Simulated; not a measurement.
Input file:

```yaml
crystal:
  periodic: [false, false, false]
  atoms:
    - {symbol: Ge, position_ang: [0.000000, 0.000000, 0.411466]}
    - {symbol: Mg, position_ang: [0.000000, 0.000000, -2.843856]}
    - {symbol: H, position_ang: [0.000000, 0.000000, 2.432389]}
basis:
  gaussian: {orbitals: 6-31G}
magnetization: {spin_polarized: false, initial_magnetization: 3}
correlation: {method: sc_nevpt2, electrons: valence, active_space: {window: {electrons: 5, orbitals: 4}}}
```

```sh
$ dft run in.yaml --threads 1 --pin off --events-out ev --progress --plain --max-ram 2393MiB
```

Output:

```
416 factors; integrals over basis functions are off by at most 4.1e-4 eV
mean field evaluation 1: about -61907.8463 eV, gradient 5.1e0 eV
mean field evaluation 2: about -61907.8638 eV, gradient 5.1e0 eV
mean field evaluation 4: about -61908.2859 eV, gradient 1.9e0 eV
mean field evaluation 8: about -61908.3718 eV, gradient 6.5e-1 eV
mean field evaluation 16: about -61908.4462 eV, gradient 2.7e-3 eV
mean field evaluation 32: about -61904.9137 eV, gradient 1.1e1 eV
mean field -61908.44621939 eV, -2275.0934355104 hartree, gradient 2.9e-6 eV, S^2 3.750000; 4 other end points of the search recorded, 0 dependent functions left out
reference -61908.44621939 eV, -2275.0934355104 hartree; 24, 21 occupied and 20, 23 virtual orbitals, 416 factors
state -61908.44621939 eV, -2275.0934355104 hartree
state -61908.44621939 eV, -2275.0934355104 hartree; corrected -61913.96794561 eV, -2275.2963552062 hartree
state -61908.30335100 eV, -2275.0881851941 hartree
state -61908.30335100 eV, -2275.0881851941 hartree; corrected -61913.87197389 eV, -2275.2928283106 hartree
state -61908.44621939 eV, -2275.0934355104 hartree; corrected -61913.96794561 eV, -2275.2963552062 hartree
WARN: 1 active orbitals are nearly empty or full. The corrections depend on them more than the energy does, and are more stable in an active space without them
Total energy: -61913.96794561 eV, -2275.2963552062 hartree
```

Ran on 1 thread of AMD EPYC 7B13, shared host: 2.5 s wall, 0.17 GiB peak host memory.
